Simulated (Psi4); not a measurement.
**BH2F (SMILES BF): PBE/def2-QZVPP (density fitting, sweep point 12)**

What is the vertical ionisation energy of BH2F at PBE/def2-QZVPP (density fitting, sweep point 12)? 

The calculation is run with Psi4 1.11.

### 1 The molecule

BH2F: 4 atoms, total charge 0, spin state singlet. SMILES: `BF`. The coordinates come from a PBE0-D4/def2-TZVP relaxation.

Bond lengths: B1–F2 1.317 Å, B1–H3 1.197 Å, B1–H4 1.198 Å. Angles: F2–B1–H3 117.8°, F2–B1–H4 117.8°, H3–B1–H4 124.4°.

### 2 A single-point energy at PBE/def2-QZVPP (density fitting, sweep point 12)

Input file job.in:

```
memory 1600 MB

molecule {
  0 1
  B     -0.027300    -0.004000    -0.030800
  F      1.061200    -0.296700     0.649900
  H     -1.012500    -0.649100     0.186200
  H      0.034200     0.889600    -0.825600
  symmetry c1
}

set {
  puream               true
  scf_type             df
  dft_radial_points    99
  dft_spherical_points 590
}

e_tot, wfn = energy('pbe/def2-QZVPP', return_wfn=True)
print_variables()
```

Run with:

```console
$ psi4 -n 1 job.in job.out
```

job.out:

```text
[...]
  Running in c1 symmetry.
[...]
  Nuclear repulsion =   27.175758468175218
[...]
  Multiplicity = 1
[...]
  Nalpha       = 8
  Nbeta        = 8
[...]
    Number of basis functions: 174
[...]
   @DF-RKS iter   1:  -125.75412712382804   -4.16541e-01   2.43899e-03 DIIS/ADIIS
[...]
   @DF-RKS iter   7:  -125.84004729907285   -2.33599e-08   2.61461e-07 DIIS
[...]
    Orbital Energies [Eh]
    ---------------------
    Doubly Occupied:
       1A    -24.281292     2A     -6.567440     3A     -1.127027
       4A     -0.509898     5A     -0.425435     6A     -0.415355
       7A     -0.402892     8A     -0.285443
[...]
  @DF-RKS Final Energy:  -125.84004729907285
   => Energetics <=
    Nuclear Repulsion Energy =             27.1757584681752178
    One-Electron Energy =                -227.2102050681992296
    Two-Electron Energy =                  89.3031067933363545
    DFT Exchange-Correlation Energy =     -15.1087074923851983
    Empirical Dispersion Energy =           0.0000000000000000
    VV10 Nonlocal Energy =                  0.0000000000000000
    Total Energy =                       -125.8400472990728503
[...]
 Multipole Moments:
 ------------------------------------------------------------------------------------
     Multipole            Electronic (a.u.)      Nuclear  (a.u.)        Total (a.u.)
 ------------------------------------------------------------------------------------
 L = 1.  Multiply by 2.5417464519 to convert [e a0] to [Debye]
 Dipole X            :          1.6808059           -1.8791707           -0.1983647
 Dipole Y            :         -0.4521444            0.5054210            0.0532766
 Dipole Z            :          1.0513236           -1.1752995           -0.1239759
 Magnitude           :                                                    0.2399104
[...]
```

Run time: 7.2 s. Hardware: 1 thread of AMD EPYC 9R45 (Zen 5), shared host; peak memory 1.2 GiB.

### 3 The doublet cation

Input file calc.inp:

```
memory 1.6 GB

molecule {
  1 2
  B     -0.027300    -0.004000    -0.030800
  F      1.061200    -0.296700     0.649900
  H     -1.012500    -0.649100     0.186200
  H      0.034200     0.889600    -0.825600
  symmetry c1
}

set basis def2-QZVPP
set reference uks
set puream true
set scf_type df
set dft_radial_points 99
set dft_spherical_points 590
set maxiter 150

e, wfn = energy('pbe', return_wfn=True)
```

Run with:

```console
$ psi4 -n 1 calc.inp calc.out
```

calc.out:

```text
[...]
  Running in c1 symmetry.
[...]
  Nuclear repulsion =   27.175758468175218
[...]
  Multiplicity = 2
[...]
  Nalpha       = 8
  Nbeta        = 7
[...]
    Number of basis functions: 174
[...]
   @DF-UKS iter   1:  -125.36790874937991   -3.03223e-02   1.24868e-03 ADIIS/DIIS
[...]
   @DF-UKS iter   8:  -125.39616973127183   -4.23932e-08   1.78011e-07 DIIS
[...]
   @S^2 Observed:                7.534527076E-01
[...]
    Orbital Energies [Eh]
    ---------------------
    Alpha Occupied:
       1A    -24.652913     2A     -6.940372     3A     -1.477800
       4A     -0.854043     5A     -0.788784     6A     -0.762631
       7A     -0.746602     8A     -0.660900
    Alpha Virtual:
       9A     -0.397454    10A     -0.219014    11A     -0.196198
      12A     -0.151111    13A     -0.129197    14A     -0.104174
      15A     -0.099060    16A     -0.047966    17A     -0.036489
      18A      0.054924    19A      0.059754    20A      0.070565
      21A      0.073165    22A      0.137683    23A      0.143817
      24A      0.193555    25A      0.199312    26A      0.210908
[...]
  @DF-UKS Final Energy:  -125.39616973127183
   => Energetics <=
    Nuclear Repulsion Energy =             27.1757584681752178
    One-Electron Energy =                -221.6264203314687506
    Two-Electron Energy =                  83.7920389304400430
    DFT Exchange-Correlation Energy =     -14.7375467984183359
    Empirical Dispersion Energy =           0.0000000000000000
    VV10 Nonlocal Energy =                  0.0000000000000000
    Total Energy =                       -125.3961697312718258
[...]
 Multipole Moments:
 ------------------------------------------------------------------------------------
     Multipole            Electronic (a.u.)      Nuclear  (a.u.)        Total (a.u.)
 ------------------------------------------------------------------------------------
 L = 1.  Multiply by 2.5417464519 to convert [e a0] to [Debye]
 Dipole X            :          0.5664533           -1.8791707           -1.3127174
 Dipole Y            :         -0.1523726            0.5054210            0.3530485
 Dipole Z            :          0.3543288           -1.1752995           -0.8209707
 Magnitude           :                                                    1.5880375
[...]
```

Wall time 13 s (1 thread of AMD EPYC 9R45 (Zen 5), shared host); peak memory 1.2 GiB.

### 4 Summary of results

At PBE/def2-QZVPP (density fitting, sweep point 12):

| quantity | value |
| --- | --- |
| singlet BH2F: total energy | -125.84005 Eh |
| singlet BH2F: dipole moment | 0.61 D |
| singlet BH2F: HOMO energy | -7.77 eV |
| singlet BH2F: LUMO energy | -2.27 eV |
| singlet BH2F: HOMO–LUMO gap | 5.50 eV |
| doublet cation: total energy | -125.39617 Eh |
| doublet cation: HOMO energy (highest over α and β) | -17.98 eV |
| doublet cation: LUMO energy (lowest over α and β) | -16.44 eV |
| doublet cation: ⟨S²⟩ | 0.753 |
| vertical ionisation energy (to the doublet cation) | 12.079 eV |

The vertical ionisation energy comes to 12.08 eV (279 kcal/mol). −ε(HOMO) before ionisation, 7.77 eV, is 4.31 eV below this ionisation energy.
